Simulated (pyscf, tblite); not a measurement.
# Routes from H₂Ga–AsH₂ (SMILES [GaH2][AsH2])

Candidate steps break at most two bonds and form at most two. Each was searched with GFN2-xTB (tblite) first. Optimised with ωB97X-D3(BJ)/def2-SVP in PySCF. Energies: ωB97M-D3(BJ)/def2-TZVP, kcal/mol, from the reactant's lowest minimum found, singlet surface; ΔG‡ with ideal gas, 1 atm, RRHO with modes under 100 cm⁻¹ raised to 100, one conformer, R ln 2 for chiral ones without a mode under 150 cm⁻¹.

```csv
products,type,ΔE‡,ΔE,ΔG‡ 298 K,ΔG‡ 900 K,ν‡ (cm⁻¹)
HGa=AsH + H₂,elimination,53.2,+26.7,51.7,53.4,1466i
H₂Ga–AsH₂,concerted two-bond exchange,59.5,0.0,58.0,58.9,830i
```

Candidates for which no direct saddle was found, with how the search ended (this doesn't prove that none exists):
- Ga–AsH₂ + H₂: search ended on a saddle between other species

Plain bond fissions and candidates not yet searched are not listed, and one of them may be faster. Each barrier is that of the saddle found; lower ones may exist. One closed-shell reference is unstable to symmetry breaking; treat the single-reference values with care. Elements up to Kr have no core potential and no relativistic terms here.
